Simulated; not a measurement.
ScCuO2 (P6₃/mmc, No. 194), treated with r²SCAN (PAW).

Settings: plane-wave cutoff 560 eV, 12×12×4 k mesh (along the axes of the cell as run), Fermi–Dirac smearing 0.01 eV, no spin polarisation, scalar-relativistic PAW data made under PBE.

Cell (measured lattice):

```cif
data_Cu2O4Sc2
_chemical_formula_sum 'Cu2 Sc2 O4'
_space_group_name_H-M_alt 'P 1'
_space_group_IT_number 1
_cell_length_a 3.21890
_cell_length_b 3.21890
_cell_length_c 11.40400
_cell_angle_alpha 90.000
_cell_angle_beta 90.000
_cell_angle_gamma 120.000
loop_
_space_group_symop_operation_xyz
  'x, y, z'
loop_
_atom_site_label
_atom_site_type_symbol
_atom_site_fract_x
_atom_site_fract_y
_atom_site_fract_z
_atom_site_occupancy
Cu1 Cu 0.33333 0.66667 0.25000 1
Cu2 Cu 0.66667 0.33333 0.75000 1
Sc1 Sc 0.00000 0.00000 0.00000 1
Sc2 Sc 0.00000 0.00000 0.50000 1
O1 O 0.33333 0.66667 0.08955 1
O2 O 0.66667 0.33333 0.58955 1
O3 O 0.33333 0.66667 0.41045 1
O4 O 0.66667 0.33333 0.91045 1
```

Problem. Estimate the band gap and direct gap at Γ that the calculation returns.

Solution. 
band gap: 2.57 eV (direct)
direct gap at Γ: 3.19 eV

Note: cell and atoms aren't relaxed at this level (largest force component 0.07 eV/Å, pressure -1.0 GPa).

Cost on a shared machine: about 90 core-seconds (a rough figure).
